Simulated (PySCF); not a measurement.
Problem. Give a PBE0-D3(BJ)/def2-SVP geometry of [Cu(en)2]2+ (`C1C[NH2]->[Cu+2]2(<-[NH2]1)<-[NH2]CC[NH2]->2`) [radical]. (Charge +2 and doublet state.)

Solution. 
```xyz
25
C4H16CuN4 angstrom
C     -2.7666   -0.1338   -0.8263
C     -2.7811   -0.3558    0.6685
N     -1.6103    0.3411    1.2519
Cu    -0.0058    0.0874   -0.0006
N     -1.4325   -0.5232   -1.3410
N      1.4329    0.6019    1.3656
C      2.6930    0.8979    0.6432
C      2.8364   -0.0993   -0.4834
N      1.5881   -0.0771   -1.2817
H     -3.5716   -0.7011   -1.3183
H     -2.9285    0.9292   -1.0658
H     -2.6946   -1.4278    0.9066
H     -3.7245   -0.0014    1.1113
H     -1.4530    0.0270    2.2134
H     -1.8108    1.3445    1.3306
H     -1.3822   -1.5441   -1.4318
H     -1.3012   -0.1659   -2.2913
H      1.1779    1.3874    1.9705
H      1.5788   -0.1877    2.0044
H      3.5630    0.8632    1.3170
H      2.6284    1.9250    0.2504
H      3.7173    0.1275   -1.1035
H      2.9723   -1.1190   -0.0891
H      1.5497   -0.8886   -1.9046
H      1.5931    0.7365   -1.9071
```

Orientation and origin are arbitrary. Atoms count from 1 in this order. N3 (nitrogen bonded to C, Cu and 2 H) is distorted tetrahedral (angles from 105.0° to 114.5°). Cu4 (copper bonded to 4 N) is square planar (angles from 83.7° to 177.4°). All 4 Cu–N bonds measure 2.050 to 2.052 Å. All 4 C–N bonds measure 1.482 Å.

Bonds between heavy atoms (Å): C1–C2 1.511, C2–N3 1.482, N3–Cu4 2.051, Cu4–N5 2.051, Cu4–N6 2.050, N6–C7 1.482, C7–C8 1.511, C8–N9 1.482, C1–N5 1.482, Cu4–N9 2.052.

Method: PBE0-D3(BJ)/def2-SVP geometry optimisation, gas phase (PySCF).

Point group: D2 (tolerance 0.08 Å). No PBE0-D3(BJ)/def2-SVP frequencies stand behind this structure, so it isn't proved a minimum. ⟨S²⟩ = 0.753 (exact for a doublet: 0.75). The ion is multiply charged and computed without counter-ions or solvent. Torsions: N5–C1–C2–N3 53°, C1–C2–N3–Cu4 -40°, Cu4–N6–C7–C8 -39°, N6–C7–C8–N9 53°, C7–C8–N9–Cu4 -40°.

Time: 12 min; peak memory 1.3 GiB. Hardware: an Arm Neoverse V1 with one thread, shared host with 32 logical CPUs at a one-minute load of 10. This is the geometry optimisation.
